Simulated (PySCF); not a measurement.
PySCF input (MN15/def2-TZVPD):

```python
from pyscf import gto, scf, dft

mol = gto.M(
    atom='''
    C    -0.24585069   -0.34108038    1.22837570
    N    -0.18927909    0.50905008    0.02327978
    C     0.24394995   -0.21855779   -1.14733787
    H     0.75943835   -0.40606839    1.70778042
    H    -0.90844575    0.14663035    1.96438018
    H     0.42185334    1.33248557    0.10013528
    H     1.23256580   -0.71731054   -1.04485805
    H     0.30621961    0.45653183   -2.02146417
    H    -0.47527326   -1.01779037   -1.35515913
    ''',
    basis='def2-tzvpd',
    charge=-1,
    spin=0,
    verbose=4,
)

mf = dft.RKS(mol, xc='mn15').density_fit(auxbasis='def2-universal-jkfit')
mf.grids.level = 4
mf.conv_tol = 1e-9
mf.max_cycle = 100
mf.max_memory = 1500
mf.kernel()
if not mf.converged:
    mf = mf.newton()
    mf.kernel(mf.make_rdm1())
mf.analyze()
```

End of the output:

```
Extra cycle  E= -134.362912763423  delta_E= -4.44e-11  |g|= 3.83e-06  |ddm|= 0.000442
converged SCF energy = -134.362912763423
**** SCF Summaries ****
Total Energy =                        -134.362912763422628
Nuclear Repulsion Energy =              76.533555458630730
One-electron Energy =                 -337.338793849120520
Two-electron Energy =                  126.442325627067163
Two-electron Coulomb Energy =          146.393275574169735
DFT Exchange-Correlation Energy =      -19.950949947102572
HOMO-LUMO gap [eV] =                     4.382276760100553
**** MO energy ****
MO #1   energy= -13.8736876730776  occ= 2
MO #2   energy= -9.87312997300479  occ= 2
MO #3   energy= -9.78062250183594  occ= 2
MO #4   energy= -0.719426980957905 occ= 2
MO #5   energy= -0.518467228825447 occ= 2
MO #6   energy= -0.413469160431031 occ= 2
MO #7   energy= -0.315679082595576 occ= 2
MO #8   energy= -0.276500799206239 occ= 2
MO #9   energy= -0.240436711060131 occ= 2
MO #10  energy= -0.202204580017529 occ= 2
MO #11  energy= -0.17026545873194  occ= 2
MO #12  energy= -0.0517905525414903 occ= 2
MO #13  energy= 0.0301570831770377 occ= 2
MO #14  energy= 0.191202785034328  occ= 0
MO #15  energy= 0.223294021258266  occ= 0
MO #16  energy= 0.228140723354413  occ= 0
MO #17  energy= 0.262910554367651  occ= 0
MO #18  energy= 0.272257341222546  occ= 0
MO #19  energy= 0.292916591700638  occ= 0
MO #20  energy= 0.298445205268249  occ= 0
MO #21  energy= 0.312751077384446  occ= 0
MO #22  energy= 0.319932901665604  occ= 0
MO #23  energy= 0.340879683824018  occ= 0
MO #24  energy= 0.356602864756821  occ= 0
MO #25  energy= 0.365128872220948  occ= 0
MO #26  energy= 0.370308994125413  occ= 0
MO #27  energy= 0.392565769487585  occ= 0
MO #28  energy= 0.406915765807955  occ= 0
MO #29  energy= 0.426797413632323  occ= 0
MO #30  energy= 0.440505292227527  occ= 0
MO #31  energy= 0.451471799003446  occ= 0
MO #32  energy= 0.459914041456786  occ= 0
MO #33  energy= 0.469894577408044  occ= 0
MO #34  energy= 0.472741987312034  occ= 0
MO #35  energy= 0.483098874048001  occ= 0
MO #36  energy= 0.491582161457572  occ= 0
MO #37  energy= 0.492934753171978  occ= 0
MO #38  energy= 0.500613151872983  occ= 0
MO #39  energy= 0.506457879865549  occ= 0
MO #40  energy= 0.531461837448063  occ= 0
MO #41  energy= 0.536730675684422  occ= 0
MO #42  energy= 0.542800743076056  occ= 0
MO #43  energy= 0.561510184026887  occ= 0
MO #44  energy= 0.567124074351623  occ= 0
MO #45  energy= 0.592575946399077  occ= 0
MO #46  energy= 0.59810331759395   occ= 0
MO #47  energy= 0.602549572690598  occ= 0
MO #48  energy= 0.613741943235923  occ= 0
MO #49  energy= 0.623645850512767  occ= 0
MO #50  energy= 0.64078275350743   occ= 0
MO #51  energy= 0.65030047077336   occ= 0
MO #52  energy= 0.661135052594524  occ= 0
MO #53  energy= 0.682050987399691  occ= 0
MO #54  energy= 0.696961448516559  occ= 0
MO #55  energy= 0.708308330451839  occ= 0
MO #56  energy= 0.742796977237318  occ= 0
MO #57  energy= 0.756422193790263  occ= 0
MO #58  energy= 0.764871514537861  occ= 0
MO #59  energy= 0.795460050880434  occ= 0
MO #60  energy= 0.806352073582199  occ= 0
MO #61  energy= 0.833632725671103  occ= 0
MO #62  energy= 0.849550578698277  occ= 0
MO #63  energy= 0.87271921680709   occ= 0
MO #64  energy= 0.891843734046047  occ= 0
MO #65  energy= 0.921871454209289  occ= 0
MO #66  energy= 0.931645832391272  occ= 0
MO #67  energy= 0.947939884710327  occ= 0
MO #68  energy= 0.952472360425813  occ= 0
MO #69  energy= 0.971365117415653  occ= 0
MO #70  energy= 1.01883960617647   occ= 0
MO #71  energy= 1.03225282860976   occ= 0
MO #72  energy= 1.05417043176399   occ= 0
MO #73  energy= 1.11687994037031   occ= 0
MO #74  energy= 1.13852883363804   occ= 0
MO #75  energy= 1.16322731156599   occ= 0
MO #76  energy= 1.20150368216081   occ= 0
MO #77  energy= 1.23248889784772   occ= 0
MO #78  energy= 1.25097232579034   occ= 0
MO #79  energy= 1.2950568666759    occ= 0
MO #80  energy= 1.34209486557454   occ= 0
MO #81  energy= 1.38546985607326   occ= 0
MO #82  energy= 1.40683841310396   occ= 0
MO #83  energy= 1.44393976923589   occ= 0
MO #84  energy= 1.47261937240411   occ= 0
MO #85  energy= 1.52836627396887   occ= 0
MO #86  energy= 1.7125980349696    occ= 0
MO #87  energy= 1.71710896878988   occ= 0
MO #88  energy= 1.75710713687835   occ= 0
MO #89  energy= 1.81451839539668   occ= 0
MO #90  energy= 1.85878385959073   occ= 0
MO #91  energy= 1.91705729273888   occ= 0
MO #92  energy= 1.9633013556604    occ= 0
MO #93  energy= 1.97457359424257   occ= 0
MO #94  energy= 1.9773157887432    occ= 0
MO #95  energy= 2.01329074208514   occ= 0
MO #96  energy= 2.042033077483     occ= 0
MO #97  energy= 2.08218220366004   occ= 0
MO #98  energy= 2.10324782133369   occ= 0
MO #99  energy= 2.16442185667613   occ= 0
MO #100 energy= 2.19958108204292   occ= 0
MO #101 energy= 2.2039288238358    occ= 0
MO #102 energy= 2.24471733023412   occ= 0
MO #103 energy= 2.31291017175982   occ= 0
MO #104 energy= 2.34583632443013   occ= 0
MO #105 energy= 2.36431101419025   occ= 0
MO #106 energy= 2.40912907037377   occ= 0
MO #107 energy= 2.46191297499818   occ= 0
[...]
```

It need not be the lowest isomer of its formula. Whether it binds its extra electron was not tested at this geometry.
